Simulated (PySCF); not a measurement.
Gas-phase reaction: 2 (CH3)2SiF2 + 2 CH3C(CH3)2CH3 = 2 (CH3)2SiH2 + 2 C4H10 (n-butane) + C2F4

Energies from PySCF, thermal terms from the rigid-rotor harmonic-oscillator model, ideal gas at 1 bar. † marks an energy on the PBE0/def2-TZVP geometry and frequencies; other levels use their own. MP2 and CCSD(T) freeze the core. All species are closed-shell singlets. MP2 isn't extrapolated to the basis-set limit. CCSD(T) isn't extrapolated to the basis-set limit.

PBE0/def2-TZVP gives ΔH°(298 K) = 994 kJ.

Task: What do MP2/def2-TZVPP†, LDA/def2-TZVP†, CCSD(T)/def2-SVP† give?

Result: MP2/def2-TZVPP†: 1118 kJ; LDA/def2-TZVP†: 1006 kJ; CCSD(T)/def2-SVP†: 962 kJ. For scale, ΔH°(298 K) is 994 kJ at this level, 1045 kJ at ωB97M-V/def2-TZVP†, and runs from 838 to 1118 kJ over the 18 levels computed († marks an energy on the PBE0/def2-TZVP geometry).
